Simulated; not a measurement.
Scan of [AlH₂···H···CN], doublet

Starting geometry:

```xyz
6

Al   -1.6991    0.0000    0.0000
H    -2.4920    1.3734    0.0000
H    -2.4920   -1.3734    0.0000
H    -0.1132    0.0000    0.0000
N     2.4950    0.0000    0.0000
C     1.3349    0.0000    0.0000
```

From there H4 is moved from one fragment to the other while all else, the fragments' distance too, stays fixed; atoms are numbered as listed. Energies are in kcal/mol, counted from the starting geometry at the same level.

Basis cc-pVDZ. Only valence electrons are correlated (noble-gas cores frozen). R marks a restricted (for open shells ROHF) determinant, U an unrestricted one. Active spaces: frontier = (9e, 9o) about the gap.

Unrestricted rows (U) aren't spin-pure: their determinants' ⟨S²⟩ exceeds S(S+1) by up to 0.25, so they mix in states of higher spin, at the starting point too. Runs in a small pair space aren't shown, since their orbitals change along the scan.

Full CI isn't at hand for all of this; UCCSDT(Q) serves as the reference, and is uncertain by about the last step of the cluster series. The frozen core follows each run's orbitals, which can shift R against U totals by a few meV.

```
distance Al1-H4 (Å)  UCCSDT(Q)  error RHF  error RMP2  error UMP2  error RCCSD(T)  error RCCSDT(Q)  error NEVPT2 (frontier space)
              1.586        0.0        0.0         0.0         0.0             0.0              0.0                            0.0
              1.637       -2.9       -0.3        -0.1        -1.1             0.0              0.0                           -0.3
              1.739       -8.6       -1.8        -0.2        -3.7             0.0              0.0                           -0.6
              1.842      -14.1       -3.8        -0.4        -6.5            -0.1              0.0                           -0.9
              1.944      -16.9       -6.1        -0.7        -9.1            -0.1              0.0                           -1.0
```

Errors are those of relative energies. In total energy the starting point itself misses UCCSDT(Q) by: RHF 254.2, RMP2 28.5, UMP2 40.7, RCCSD(T) 1.5, RCCSDT(Q) 0.0, NEVPT2 (frontier space) 36.0 kcal/mol.

Spread of the error over the points with a reference, to 1.944 Å (largest less smallest): RCCSDT(Q) 0.0, RCCSD(T) 0.1, RMP2 0.7, NEVPT2 (frontier space) 1.0, RHF 6.1, UMP2 9.1 kcal/mol.

Cost: 95 timed runs behind this (inputs of 6 atoms) took 0.64 to 17 s of wall time each (median 5.5 s), on 1 to 2 threads of AMD EPYC 7R13, plus one NVIDIA H100 GPU for 25 of the runs. For example: CCSDT(Q)/cc-pVDZ (10 runs), 5.5 to 7.5 s each on one NVIDIA H100 GPU, with 2 threads; CCSD(T)/cc-pVDZ (10 runs), 5 to 14 s each on one thread. Launch command of the longest: `dft run in.yaml --threads 2 --pin off --events-out ev --progress --plain --max-ram 15360MiB --backend cuda --devices 0, --max-vram 18GiB`. Each time covers all that its run computed. The hosts and some GPUs were shared, so the times are rough. The program was a development build.
